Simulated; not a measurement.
**PtS (P4₂/mmc, No. 131): smallest direct gap on the k points sampled by level of theory**

No measured gap is used here.

Q: Put these levels in order of the smallest direct gap on the k points sampled that they give for PtS (P4₂/mmc, No. 131), smallest first: PBEsol, r²SCAN+SOC, r²SCANh.

A: PBEsol (0.48 eV), r²SCAN+SOC (0.75 eV), r²SCANh (1.58 eV)

At these levels the smallest gap is indirect and lower: r²SCAN+SOC 0.74 eV, r²SCANh 1.52 eV. Computed values are for a static lattice. Spin–orbit coupling is included only where a level's name says +SOC; with heavier elements it mostly lowers gaps and can invert bands.  Values are at the measured cell. Cutoffs and k meshes differ between the levels. The program's density-functional and Hartree–Fock values are scalar-relativistic unless marked +SOC, with PAW data made under PBE.
